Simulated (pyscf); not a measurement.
A first-order saddle from PySCF, ωB97X-D3(BJ)/def2-SVP:

```xyz
11

F     -1.1626    -1.0790     1.3086
C     -2.2312    -0.6802     0.5833
F     -2.6126    -1.6986    -0.1896
O     -1.8754     0.3793    -0.2124
Si    -0.1488     0.5398    -1.1355
H     -3.0477    -0.3964     1.2684
H     -0.3039    -0.8854    -1.5707
H     -0.3654     1.3517    -2.3546
H      1.2115     0.5364    -0.5355
F     -0.5191     2.0483    -0.0043
H     -1.4994     1.3564     0.2137
```
Charge 0, spin multiplicity 1.

Surface: singlet, charge 0. Lowest wavenumbers (cm⁻¹): 682i, 62, 82, 155, 163.

What reaction is this the transition state of?

F–CH(F)–O–SiH₃ (SMILES FC(F)O[SiH3]) + HF (SMILES F) ⇌ HO–CH(F)–F (SMILES OC(F)F) + F–SiH₃ (SMILES F[SiH3]), a four-centre exchange read from left to right: O–Si, F–H broken and H–O, F–Si formed. At ωB97M-D3(BJ)/def2-TZVP it lies +0.92 eV from the left side and +1.46 eV from the right (each side as separated species at their lowest minima found). On the reactant side the descent ends in a complex, 0.21 eV under the separated species and 1.16 eV under the saddle at ωB97X-D3(BJ)/def2-TZVP. One saddle was located; it need not be the lowest between these sides.
